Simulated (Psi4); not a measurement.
# C2H3S (SMILES C=[C]S): UPBE/def2-SVPD, part 2 of 2

Psi4 1.11. The steps go on from the part before.

### 3 The quartet: energy and gradient at UPBE/def2-SVPD

File job.json:

```json
{
  "schema_name": "qcschema_input",
  "schema_version": 1,
  "molecule": {
    "schema_name": "qcschema_molecule",
    "schema_version": 2,
    "symbols": ["C", "C", "S", "H", "H", "H"],
    "geometry": [-0.67648416, 0.26240737, -1.84452388, -0.50106088, -0.30760962, 0.5409719, 1.76938837, -1.25695133, 2.58225406, -2.5012226, 0.54945677, -2.71018852, 0.93297668, 0.57298386, -3.08539364, 0.97640259, 0.17969406, 4.51689897],
    "molecular_charge": 0,
    "molecular_multiplicity": 4,
    "fix_symmetry": "c1"
  },
  "driver": "gradient",
  "model": {
    "method": "pbe",
    "basis": "def2-SVPD"
  },
  "keywords": {
    "reference": "uks",
    "puream": true,
    "e_convergence": 1e-09,
    "d_convergence": 1e-08,
    "scf_type": "pk",
    "dft_radial_points": 99,
    "dft_spherical_points": 590,
    "maxiter": 200,
    "scf_properties": ["MAYER_INDICES", "MULLIKEN_CHARGES", "QUADRUPOLE"]
  }
}
```

Command:

```
$ psi4 --qcschema job.json -n 1 --memory 1600MB
```

stdout:

```text
Psi4 1.11 release

gradient() will perform analytic gradient computation.

   => Loading Basis Set <=

    Name: DEF2-SVPD
    Role: ORBITAL
    Keyword: BASIS

         ---------------------------------------------------------
                                   SCF
                              UKS Reference
                        1 Threads,   1525 MiB Core
         ---------------------------------------------------------

  ==> Geometry <==

    Molecular point group: c1
    Full point group: C1

    Geometry (in Bohr), charge = 0, multiplicity = 4:

       Center              X                  Y                   Z               Mass
    ------------   -----------------  -----------------  -----------------  -----------------
         C           -1.385757970355     0.930550017048    -2.956958666314    12.000000000000
         C           -1.210334690355     0.360533027048    -0.571462886314    12.000000000000
         S            1.060114559645    -0.588808682952     1.469819273686    31.972071174400
         H           -3.210496410355     1.217599417048    -3.822623306314     1.007825032230
         H            0.223702869645     1.241126507048    -4.197828426314     1.007825032230
         H            0.267128779645     0.847836707048     3.404464183686     1.007825032230

  Running in c1 symmetry.

  Rotational constants: A =      2.97235  B =      0.18914  C =      0.18058 [cm^-1]
  Rotational constants: A =  89108.83356  B =   5670.17083  C =   5413.71849 [MHz]
  Nuclear repulsion =   85.843448223699028

  Charge       = 0
  Multiplicity = 4
  Electrons    = 31
  Nalpha       = 17
  Nbeta        = 14

  ==> Algorithm <==

  SCF Algorithm Type is PK.
  DIIS enabled.
  MOM disabled.
  Fractional occupation disabled.
  Guess Type is SAD.
  Energy threshold   = 1.00e-09
  Density threshold  = 1.00e-08
  Integral threshold = 1.00e-12

  ==> Primary Basis <==

  Basis Set: DEF2-SVPD
    Blend: DEF2-SVPD
    Number of shells: 39
    Number of basis functions: 91
    Number of Cartesian functions: 97
    Spherical Harmonics?: true
    Max angular momentum: 2

  ==> DFT Potential <==

   => LibXC <=

    Version 7.1.2

   => Composite Functional: PBE <=

    PBE GGA Exchange-Correlation Functional

    Deriv               =              1
    GGA                 =           TRUE
    Meta                =          FALSE

    Exchange Hybrid     =          FALSE
    MP2 Hybrid          =          FALSE

   => Exchange Functionals <=

    1.0000     XC_GGA_X_PBE

   => Correlation Functionals <=

    1.0000     XC_GGA_C_PBE

   => LibXC Density Thresholds  <==

    XC_GGA_C_PBE:  1.00E-12
    XC_GGA_X_PBE:  1.00E-15

   => Molecular Quadrature <=

    Radial Scheme          =       TREUTLER
    Pruning Scheme         =           NONE
    Nuclear Scheme         =       TREUTLER

    Blocking Scheme        =         OCTREE
    BS radius alpha        =              1
    Pruning alpha          =              1
    Radial Points          =             99
    Spherical Points       =            590
    Total Points           =         338222
    Total Blocks           =           2512
    Max Points             =            256
    Max Functions          =             90
    Weights Tolerance      =       1.00E-15

  ==> Integral Setup <==

  Using in-core PK algorithm.
   Calculation information:
      Number of atoms:                   6
      Number of AO shells:              39
      Number of primitives:             67
      Number of atomic orbitals:        97
      Number of basis functions:        91

      Integral cutoff                 1.00e-12
      Number of threads:                 1

  Performing in-core PK
  Using 17526782 doubles for integral storage.
  We computed 296672 shell quartets total.
  Whereas there are 304590 unique shell quartets.

  ==> DiskJK: Disk-Based J/K Matrices <==

    J tasked:                  Yes
    K tasked:                   No
    wK tasked:                  No
    Memory [MiB]:              523
    Schwarz Cutoff:          1E-12

  Cached 50.0% of DFT collocation blocks in 0.398 [GiB].

  Minimum eigenvalue in the overlap matrix is 1.5223035412E-04.
  Reciprocal condition number of the overlap matrix is 1.9696547031E-05.
    Using symmetric orthogonalization.

  ==> Pre-Iterations <==

  SCF Guess: Superposition of Atomic Densities via on-the-fly atomic UHF (no occupation information).

   -------------------------
    Irrep   Nso     Nmo
   -------------------------
     A         91      91
   -------------------------
    Total      91      91
   -------------------------

  ==> Iterations <==

                        Total Energy        Delta E     RMS |[F,P]|

   @UKS iter SAD:  -475.40350301781689   -4.75404e+02   0.00000e+00
   @UKS iter   1:  -474.90735026398573    4.96153e-01   1.03608e-02 DIIS/ADIIS
   @UKS iter   2:  -469.40989324188200    5.49746e+00   2.64150e-02 DIIS/ADIIS
   @UKS iter   3:  -475.41639525980219   -6.00650e+00   4.05659e-03 DIIS/ADIIS
   @UKS iter   4:  -475.45920184998994   -4.28066e-02   2.42463e-03 DIIS/ADIIS
   @UKS iter   5:  -475.49774226958033   -3.85404e-02   3.77986e-04 DIIS/ADIIS
   @UKS iter   6:  -475.49855922947302   -8.16960e-04   2.19861e-04 DIIS/ADIIS
   @UKS iter   7:  -475.49886439756699   -3.05168e-04   5.13042e-05 DIIS
   @UKS iter   8:  -475.49889324270259   -2.88451e-05   3.77750e-05 DIIS
   @UKS iter   9:  -475.49890455660909   -1.13139e-05   9.03939e-06 DIIS
   @UKS iter  10:  -475.49890495114255   -3.94533e-07   5.45649e-06 DIIS
   @UKS iter  11:  -475.49890512592992   -1.74787e-07   1.17565e-06 DIIS
   @UKS iter  12:  -475.49890513483467   -8.90475e-09   2.23811e-07 DIIS
   @UKS iter  13:  -475.49890513520916   -3.74484e-10   6.99610e-08 DIIS
   @UKS iter  14:  -475.49890513524531   -3.61524e-11   1.90261e-08 DIIS
   @UKS iter  15:  -475.49890513524787   -2.55795e-12   6.56505e-09 DIIS
  Energy and wave function converged.

  ==> Post-Iterations <==

   Electrons on quadrature grid:
      Nalpha   =   16.9999999109 ; deviation = -8.907e-08
      Nbeta    =   13.9999999117 ; deviation = -8.828e-08
      Ntotal   =   30.9999998226 ; deviation = -1.774e-07

   @Spin Contamination Metric:   6.917406961E-03
   @S^2 Expected:                3.750000000E+00
   @S^2 Observed:                3.756917407E+00
   @S   Expected:                1.500000000E+00
   @S   Observed:                1.500000000E+00

    Orbital Energies [Eh]
    ---------------------

    Alpha Occupied:

       1A    -88.092659     2A     -9.933002     3A     -9.915733
       4A     -7.729079     5A     -5.756053     6A     -5.753218
       7A     -5.750069     8A     -0.768672     9A     -0.686372
      10A     -0.504446    11A     -0.437522    12A     -0.400927
      13A     -0.381576    14A     -0.320103    15A     -0.269283
      16A     -0.189416    17A     -0.076846

    Alpha Virtual:

      18A     -0.033020    19A     -0.007373    20A      0.022556
      21A      0.039825    22A      0.044749    23A      0.056017
      24A      0.078782    25A      0.091197    26A      0.103974
      27A      0.130644    28A      0.142912    29A      0.151461
      30A      0.170749    31A      0.175952    32A      0.206764
      33A      0.220602    34A      0.248772    35A      0.251512
      36A      0.275727    37A      0.289995    38A      0.293144
      39A      0.306814    40A      0.315906    41A      0.322614
      42A      0.329279    43A      0.354067    44A      0.380300
      45A      0.386164    46A      0.403597    47A      0.412736
[... 11 lines of this table left out ...]
      81A      1.786527    82A      1.915348    83A      1.964435
      84A      2.162284    85A      2.201022    86A      2.348427
      87A      2.370918    88A      2.429154    89A      2.829974
      90A      2.876954    91A      3.106015

    Beta Occupied:

       1A    -88.091027     2A     -9.910027     3A     -9.902811
       4A     -7.727457     5A     -5.754877     6A     -5.751667
       7A     -5.746143     8A     -0.738144     9A     -0.654073
      10A     -0.473091    11A     -0.413272    12A     -0.377900
      13A     -0.354917    14A     -0.274435

    Beta Virtual:

      15A     -0.201030    16A     -0.108064    17A     -0.024536
      18A      0.006283    19A      0.012990    20A      0.037219
      21A      0.051092    22A      0.059276    23A      0.072657
      24A      0.093356    25A      0.104648    26A      0.117909
      27A      0.142229    28A      0.167534    29A      0.175152
      30A      0.190874    31A      0.199617    32A      0.225511
      33A      0.252501    34A      0.264207    35A      0.266333
      36A      0.289465    37A      0.305982    38A      0.311806
      39A      0.325679    40A      0.332991    41A      0.341405
      42A      0.347029    43A      0.368290    44A      0.397602
[... 12 lines of this table left out ...]
      81A      1.835722    82A      1.960897    83A      2.044830
      84A      2.190187    85A      2.264187    86A      2.388537
      87A      2.424953    88A      2.482344    89A      2.874617
      90A      2.898694    91A      3.134989

    Final Occupation by Irrep:
              A
    DOCC [    14 ]
    SOCC [     3 ]
    NA   [    17 ]
    NB   [    14 ]

  @UKS Final Energy:  -475.49890513524787

   => Energetics <=

    Nuclear Repulsion Energy =             85.8434482236990277
    One-Electron Energy =                -823.0557226453524891
    Two-Electron Energy =                 299.0256510184602234
    DFT Exchange-Correlation Energy =     -37.3122817320546716
    Empirical Dispersion Energy =           0.0000000000000000
    VV10 Nonlocal Energy =                  0.0000000000000000
    Total Energy =                       -475.4989051352478668

  UHF NO Occupations:
  HONO-2 :   15  A 1.0000000
  HONO-1 :   16  A 1.0000000
  HONO-0 :   17  A 1.0000000
  LUNO+0 :   18  A 0.0012531
  LUNO+1 :   19  A 0.0009563
  LUNO+2 :   20  A 0.0006546
  LUNO+3 :   21  A 0.0003498

Computation Completed

Properties will be evaluated at   0.000000,   0.000000,   0.000000 [a0]

Properties computed using the SCF density matrix

 Multipole Moments:

 ------------------------------------------------------------------------------------
     Multipole            Electronic (a.u.)      Nuclear  (a.u.)        Total (a.u.)
 ------------------------------------------------------------------------------------

 L = 1.  Multiply by 2.5417464519 to convert [e a0] to [Debye]
 Dipole X            :          1.3614614           -1.3343878            0.0270736
 Dipole Y            :         -1.4880339            1.6321220            0.1440881
 Dipole Z            :          2.3732606           -2.2694085            0.1038521
 Magnitude           :                                                    0.1796653

 L = 2.  Multiply by 1.3450342976 to convert [e a0^2] to [Debye ang]
 Quadrupole XX       :        -68.5320957           48.7215853          -19.8105104
 Quadrupole XY       :         23.2040615          -23.7475443           -0.5434828
 Quadrupole XZ       :        -65.6447515           65.9094539            0.2647024
 Quadrupole YY       :        -35.8503362           15.2643455          -20.5859908
 Quadrupole YZ       :         38.9712542          -38.5708830            0.4003712
 Quadrupole ZZ       :       -150.3872907          132.8115343          -17.5757565
 Traceless XX        :         16.3911452          -16.8775697           -0.4864245
 Traceless YY        :         49.0729047          -50.3348096           -1.2619049
 Traceless ZZ        :        -65.4640498           67.2123793            1.7483294

 ------------------------------------------------------------------------------------
  Mulliken Charges: (a.u.)
   Center  Symbol    Alpha    Beta     Spin     Total
       1     C     3.33828  2.39226  0.94602  0.26946
       2     C     3.76926  2.24781  1.52145 -0.01708
       3     S     8.36392  7.95110  0.41282 -0.31501
       4     H     0.51990  0.52585 -0.00595 -0.04575
       5     H     0.59679  0.55603  0.04076 -0.15281
       6     H     0.41185  0.32696  0.08489  0.26120

   Total alpha = 17.00000, Total beta = 14.00000, Total charge = -0.00000

  Mayer Bond Indices:

  Total Bond Index:
  Irrep: 1 Size: 6 x 6

                 1                   2                   3                   4                   5

    1     0.00000000000000     1.18086950692885     0.10846004543357     0.80909222366421     1.11644312995326
    2     1.18086950692885     0.00000000000000     1.61738218448672     0.11906385310994    -0.08023640530125
    3     0.10846004543357     1.61738218448672     0.00000000000000     0.03285654963823     0.00477361332914
    4     0.80909222366421     0.11906385310994     0.03285654963823     0.00000000000000     0.01122094706069
    5     1.11644312995326    -0.08023640530125     0.00477361332914     0.01122094706069     0.00000000000000
    6     0.01835831036846     0.05971841919304     0.83758179054028     0.00600853898925     0.00523248275606

                 6

    1     0.01835831036846
    2     0.05971841919304
    3     0.83758179054028
    4     0.00600853898925
    5     0.00523248275606
    6     0.00000000000000

  Alpha Contribution:
  Irrep: 1 Size: 6 x 6

                 1                   2                   3                   4                   5

    1     0.00000000000000     0.54865118489130     0.01433852811969     0.46605034300734     0.61335757611971
    2     0.54865118489130     0.00000000000000     0.74452850855340     0.02749373447267    -0.05898116619076
    3     0.01433852811969     0.74452850855340     0.00000000000000     0.02118067104207     0.00357050943350
    4     0.46605034300734     0.02749373447267     0.02118067104207     0.00000000000000    -0.00175250528809
    5     0.61335757611971    -0.05898116619076     0.00357050943350    -0.00175250528809     0.00000000000000
    6     0.01650289463589     0.01429067233282     0.42870470586106     0.00204130886851     0.00281606077479

                 6

    1     0.01650289463589
    2     0.01429067233282
    3     0.42870470586106
    4     0.00204130886851
    5     0.00281606077479
    6     0.00000000000000

  Beta Contribution:
  Irrep: 1 Size: 6 x 6

                 1                   2                   3                   4                   5

    1     0.00000000000000     0.63221832203756     0.09412151731389     0.34304188065688     0.50308555383355
    2     0.63221832203756     0.00000000000000     0.87285367593332     0.09157011863727    -0.02125523911049
    3     0.09412151731389     0.87285367593332     0.00000000000000     0.01167587859616     0.00120310389564
    4     0.34304188065688     0.09157011863727     0.01167587859616     0.00000000000000     0.01297345234878
    5     0.50308555383355    -0.02125523911049     0.00120310389564     0.01297345234878     0.00000000000000
    6     0.00185541573257     0.04542774686021     0.40887708467922     0.00396723012074     0.00241642198126

                 6

    1     0.00185541573257
    2     0.04542774686021
    3     0.40887708467922
    4     0.00396723012074
    5     0.00241642198126
    6     0.00000000000000

  Atomic Valences:

 #  #
 Irrep: 1
      1:    3.233223216348353
      2:    2.896797558417295
      3:    2.601054183427944
      4:    0.978242112462330
      5:    1.057433767797893
      6:    0.926899541847079

	total time  =         27 seconds =       0.45 minutes

         ------------------------------------------------------------
                                   SCF GRAD
         ------------------------------------------------------------

  ==> Geometry <==

    Molecular point group: c1
    Full point group: C1

    Geometry (in Bohr), charge = 0, multiplicity = 4:

       Center              X                  Y                   Z               Mass
    ------------   -----------------  -----------------  -----------------  -----------------
         C           -1.385757970355     0.930550017048    -2.956958666314    12.000000000000
         C           -1.210334690355     0.360533027048    -0.571462886314    12.000000000000
         S            1.060114559645    -0.588808682952     1.469819273686    31.972071174400
         H           -3.210496410355     1.217599417048    -3.822623306314     1.007825032230
         H            0.223702869645     1.241126507048    -4.197828426314     1.007825032230
         H            0.267128779645     0.847836707048     3.404464183686     1.007825032230

  Nuclear repulsion =   85.843448223699028

  ==> Basis Set <==

  Basis Set: DEF2-SVPD
    Blend: DEF2-SVPD
    Number of shells: 39
    Number of basis functions: 91
    Number of Cartesian functions: 97
    Spherical Harmonics?: true
    Max angular momentum: 2

  ==> DirectJKGrad: Integral-Direct SCF Gradients <==

    Gradient:                    1
    J tasked:                  Yes
    K tasked:                   No
    wK tasked:                  No
    Integrals threads:           1
    Schwarz Cutoff:          1E-12

  ==> DFT Potential <==

   => LibXC <=

    Version 7.1.2

   => Composite Functional: PBE <=

    PBE GGA Exchange-Correlation Functional

    Deriv               =              1
    GGA                 =           TRUE
    Meta                =          FALSE

    Exchange Hybrid     =          FALSE
    MP2 Hybrid          =          FALSE

   => Exchange Functionals <=

    1.0000     XC_GGA_X_PBE

   => Correlation Functionals <=

    1.0000     XC_GGA_C_PBE

   => LibXC Density Thresholds  <==

    XC_GGA_C_PBE:  1.00E-12
    XC_GGA_X_PBE:  1.00E-15

   => Molecular Quadrature <=

    Radial Scheme          =       TREUTLER
    Pruning Scheme         =           NONE
    Nuclear Scheme         =       TREUTLER

    Blocking Scheme        =         OCTREE
    BS radius alpha        =              1
    Pruning alpha          =              1
    Radial Points          =             99
    Spherical Points       =            590
    Total Points           =         338222
    Total Blocks           =           2512
    Max Points             =            256
    Max Functions          =             90
    Weights Tolerance      =       1.00E-15

  -Total Gradient:
     Atom            X                  Y                   Z
    ------   -----------------  -----------------  -----------------
       1        0.012500773546    -0.039562354415     0.171393228744
       2       -0.018877363313     0.050544419426    -0.185801857429
       3        0.000277710343     0.003834862946     0.020872595815
       4        0.012677083598    -0.004860401586     0.008510153697
       5       -0.009789747627    -0.000368437765     0.008496957491
       6        0.003213861643    -0.009587987309    -0.023470829460

	total time  =          6 seconds =       0.10 minutes

    Psi4 run time: 0:00:33.61
```

The result, in JSON:

```text
{
 "driver": "gradient",
 "model": {
  "method": "pbe",
  "basis": "def2-SVPD"
 },
 "success": true,
 "return_result": [0.012500773545822297, -0.03956235441504315, 0.17139322874379767, -0.018877363312793494, 0.05054441942604744, -0.18580185742934635, 0.0002777103433019845, 0.003834862945666845, 0.02087259581520906, 0.012677083598058969, -0.004860401585951305, 0.008510153696673434, -0.009789747627184986, -0.0003684377652194773, 0.008496957491412077, 0.0032138616433324135, -0.009587987308889101, -0.023470829460015386],
 "properties": {
  "calcinfo_nbasis": 91,
  "calcinfo_nmo": 91,
  "calcinfo_nalpha": 17,
  "calcinfo_nbeta": 14,
  "calcinfo_natom": 6,
  "nuclear_repulsion_energy": 85.84344822369903,
  "return_energy": -475.49890513524787,
  "return_gradient": [0.012500773545822297, -0.03956235441504315, 0.17139322874379767, -0.018877363312793494, 0.05054441942604744, -0.18580185742934635, 0.0002777103433019845, 0.003834862945666845, 0.02087259581520906, 0.012677083598058969, -0.004860401585951305, 0.008510153696673434, -0.009789747627184986, -0.0003684377652194773, 0.008496957491412077, 0.0032138616433324135, -0.009587987308889101, -0.023470829460015386],
  "scf_one_electron_energy": -823.0557226453525,
  "scf_two_electron_energy": 299.0256510184602,
  "scf_xc_energy": -37.31228173205467,
  "scf_dipole_moment": [0.027073642374904283, 0.14408808843577914, 0.10385213697526563],
  "scf_total_energy": -475.49890513524787,
  "scf_total_gradient": [0.012500773545822297, -0.03956235441504315, 0.17139322874379767, -0.018877363312793494, 0.05054441942604744, -0.18580185742934635, 0.0002777103433019845, 0.003834862945666845, 0.02087259581520906, 0.012677083598058969, -0.004860401585951305, 0.008510153696673434, -0.009789747627184986, -0.0003684377652194773, 0.008496957491412077, 0.0032138616433324135, -0.009587987308889101, -0.023470829460015386],
  "scf_iterations": 15
 }
}
```

Run time: 35 s. Hardware: 1 thread of Intel Xeon Platinum 8488C (Sapphire Rapids), shared host; peak memory 0.76 GiB.

### 4 What came out

What follows sums up all 2 parts.

At UPBE/def2-SVPD:

| quantity | value |
| --- | --- |
| doublet: total energy | -475.65622 Eh |
| doublet: dipole moment | 0.57 D |
| doublet: HOMO energy (highest over α and β) | -4.82 eV |
| doublet: LUMO energy (lowest over α and β) | -3.23 eV |
| doublet: ⟨S²⟩ | 0.755 |
| quartet: total energy | -475.49891 Eh |
| quartet: dipole moment | 0.46 D |
| quartet: HOMO energy (highest over α and β) | -2.09 eV |
| quartet: ⟨S²⟩ | 3.757 |
| quartet: largest force on an atom | 9.949 eV/Å |
| vertical energy of the quartet above the doublet | 4.281 eV |

What this shows: At this shape the quartet lies 4.28 eV (413 kJ/mol) above the doublet.
